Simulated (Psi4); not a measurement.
# [S2]−: UMP2/6-31G(d) (spherical functions, sweep point 8)

What is the vertical doublet–quartet gap of [S2]− at UMP2/6-31G* (spherical functions, sweep point 8)? The job is set up through a Python script.

The results are computed with Psi4 1.11.

4 further runs of the same task are left out: 2 that didn't finish, 2 set aside as unsound or not needed.

### Step 1. The system as given

[S2]− has 2 atoms, charge -1, and is taken as a doublet. The coordinates come from a GFN2-xTB relaxation.

Bond lengths: S1–S2 1.977 Å.

### Step 2. The energy at UMP2/6-31G(d) (spherical functions, sweep point 8)

Input file job.py:

```python
import psi4

psi4.set_memory(1600000000)
psi4.set_num_threads(1)
psi4.core.set_output_file('psi4.out', False)

molecule = psi4.geometry("""
-1 2
S      0.678550    -0.576410    -0.430000
S     -0.678550     0.576410     0.430000
symmetry c1
""")

options = {'basis': '6-31G*', 'reference': 'uhf', 'puream': True, 'scf_type': 'pk', 'num_frozen_docc': 10, 'mp2_type': 'conv', 'maxiter': 150}
psi4.set_options(options)

e_tot = psi4.energy("mp2", molecule=molecule)
print(f'mp2 energy: {e_tot:.10f} Eh')
```

Run with:

```
python job.py
```

psi4.out:

```text
[...]
  Running in c1 symmetry.
[...]
  Nuclear repulsion =   68.507049192630959
[...]
  Multiplicity = 2
[...]
  Nalpha       = 17
  Nbeta        = 16
[...]
    Number of basis functions: 36
[...]
   @UHF iter   1:  -795.01283600786132   -5.20216e-01   5.02822e-03 DIIS/ADIIS
[...]
   @UHF iter  10:  -795.04305217665592   -8.41283e-12   6.38735e-09 DIIS
[...]
   @S^2 Observed:                7.633331844E-01
[...]
    Orbital Energies [Eh]
    ---------------------
    Alpha Occupied:
       1A    -91.708469     2A    -91.708434     3A     -8.723306
       4A     -8.723099     5A     -6.411946     6A     -6.411924
       7A     -6.404059     8A     -6.403504     9A     -6.400102
      10A     -6.400076    11A     -0.804280    12A     -0.574680
      13A     -0.256004    14A     -0.246718    15A     -0.221993
      16A     -0.114926    17A     -0.076907
    Alpha Virtual:
      18A      0.359728    19A      0.644475    20A      0.669768
      21A      0.728697    22A      0.747464    23A      0.751437
      24A      0.767777    25A      0.790521    26A      0.890917
[...]
  @UHF Final Energy:  -795.04305217665592
   => Energetics <=
    Nuclear Repulsion Energy =             68.5070491926309586
    One-Electron Energy =               -1244.3841375827378215
    Two-Electron Energy =                 380.8340362134508723
    Total Energy =                       -795.0430521766559195
  UHF NO Occupations:
  HONO-2 :   15  A 1.9985753
  HONO-1 :   16  A 1.9956658
[...]
 Multipole Moments:
 ------------------------------------------------------------------------------------
     Multipole            Electronic (a.u.)      Nuclear  (a.u.)        Total (a.u.)
 ------------------------------------------------------------------------------------
 L = 1.  Multiply by 2.5417464519 to convert [e a0] to [Debye]
 Dipole X            :          0.0000000            0.0000000            0.0000000
 Dipole Y            :         -0.0000000            0.0000000           -0.0000000
 Dipole Z            :          0.0000000            0.0000000            0.0000000
 Magnitude           :                                                    0.0000000
[...]
	SCS-MP2 Total Energy (a.u.)        :  -795.26070172572258
	SOS-MP2 Total Energy (a.u.)        :  -795.24102562016196
	SCSN-MP2 Total Energy (a.u.)       :  -795.14694201401608
[...]
	SOS-PI-MP2 Total Energy (a.u.)     :  -795.27402119407964
[...]
	MP2 Total Energy (a.u.)            :  -795.26705836292615
[...]
```

The script printed:

```text
mp2 energy: -795.2670583629 Eh
```

It took 1.7 s on 1 thread of Intel Xeon Platinum 8488C (Sapphire Rapids), shared host; peak memory 0.19 GiB.

### Step 3. The quartet at the same level

Input file job.py:

```python
import psi4

psi4.set_memory('1600 MB')
psi4.set_num_threads(1)
psi4.core.set_output_file('output.dat', False)

geom = psi4.geometry("""
-1 4
S      0.678550    -0.576410    -0.430000
S     -0.678550     0.576410     0.430000
symmetry c1
""")

options = {'basis': '6-31G*', 'reference': 'uhf', 'puream': True, 'scf_type': 'pk', 'num_frozen_docc': 10, 'mp2_type': 'conv', 'maxiter': 150}
psi4.set_options(options)

e_tot, wfn = psi4.energy('mp2', return_wfn=True)
print(f'total energy {e_tot:.8f} hartree = {e_tot * 27.211386:.5f} eV')
```

Run with:

```
python job.py
```

output.dat:

```text
[...]
  Running in c1 symmetry.
[...]
  Nuclear repulsion =   68.507049192630959
[...]
  Multiplicity = 4
[...]
  Nalpha       = 18
  Nbeta        = 15
[...]
    Number of basis functions: 36
[...]
   @UHF iter   1:  -794.89163176515854   -3.99012e-01   5.14966e-03 DIIS/ADIIS
[...]
   @UHF iter  10:  -794.92520230286800   -4.77485e-12   6.13709e-09 DIIS
[...]
   @S^2 Observed:                3.779209819E+00
[...]
    Orbital Energies [Eh]
    ---------------------
    Alpha Occupied:
       1A    -91.718471     2A    -91.718433     3A     -8.736041
       4A     -8.735905     5A     -6.420045     6A     -6.420045
       7A     -6.420006     8A     -6.420006     9A     -6.417532
      10A     -6.417017    11A     -0.848858    12A     -0.636675
      13A     -0.306999    14A     -0.276563    15A     -0.276563
      16A     -0.138233    17A     -0.138233    18A      0.056387
    Alpha Virtual:
      19A      0.628754    20A      0.648316    21A      0.715110
      22A      0.715110    23A      0.715682    24A      0.749946
      25A      0.749946    26A      0.848115    27A      1.080257
[...]
  @UHF Final Energy:  -794.92520230286800
   => Energetics <=
    Nuclear Repulsion Energy =             68.5070491926309586
    One-Electron Energy =               -1244.0391672613532137
    Two-Electron Energy =                 380.6069157658541826
    Total Energy =                       -794.9252023028680014
  UHF NO Occupations:
  HONO-2 :   16  A 1.0000000
  HONO-1 :   17  A 1.0000000
[...]
 Multipole Moments:
 ------------------------------------------------------------------------------------
     Multipole            Electronic (a.u.)      Nuclear  (a.u.)        Total (a.u.)
 ------------------------------------------------------------------------------------
 L = 1.  Multiply by 2.5417464519 to convert [e a0] to [Debye]
 Dipole X            :          0.0000000            0.0000000            0.0000000
 Dipole Y            :         -0.0000000            0.0000000           -0.0000000
 Dipole Z            :         -0.0000000            0.0000000           -0.0000000
 Magnitude           :                                                    0.0000000
[...]
	SCS-MP2 Total Energy (a.u.)        :  -795.13884897290143
	SOS-MP2 Total Energy (a.u.)        :  -795.11551517639123
	SCSN-MP2 Total Energy (a.u.)       :  -795.04840474844173
[...]
	SOS-PI-MP2 Total Energy (a.u.)     :  -795.14723398864498
[...]
	MP2 Total Energy (a.u.)            :  -795.15379775366785
[...]
```

Standard output:

```text
total energy -795.15379775 hartree = -21637.23692 eV
```

It took 1.7 s on 1 thread of Intel Xeon Platinum 8488C (Sapphire Rapids), shared host; peak memory 0.19 GiB.

### Step 4. Outcome

Level: UMP2/6-31G* (spherical functions, sweep point 8), 10 core orbitals frozen.

| quantity | value |
| --- | --- |
| doublet: total energy | -795.26706 Eh |
| doublet: HOMO energy (Hartree–Fock orbitals) (highest over α and β) | -1.70 eV |
| doublet: LUMO energy (Hartree–Fock orbitals) (lowest over α and β) | 6.49 eV |
| doublet: correlation energy (10 core orbitals frozen) | -224.0 mEh |
| doublet: ⟨S²⟩ of the reference determinant | 0.763 |
| quartet: total energy | -795.15380 Eh |
| quartet: HOMO energy (Hartree–Fock orbitals) (highest over α and β) | 1.53 eV |
| quartet: LUMO energy (Hartree–Fock orbitals) (lowest over α and β) | 6.68 eV |
| quartet: correlation energy (10 core orbitals frozen) | -228.6 mEh |
| quartet: ⟨S²⟩ of the reference determinant | 3.779 |
| vertical energy of the quartet above the doublet | 3.082 eV |

**Reading.** At this shape the quartet lies 3.08 eV (71 kcal/mol) above the doublet. The HOMO (quartet) lies at positive energy, 1.53 eV: the electron is unbound at this level or held by a compact basis; values depend on the basis.
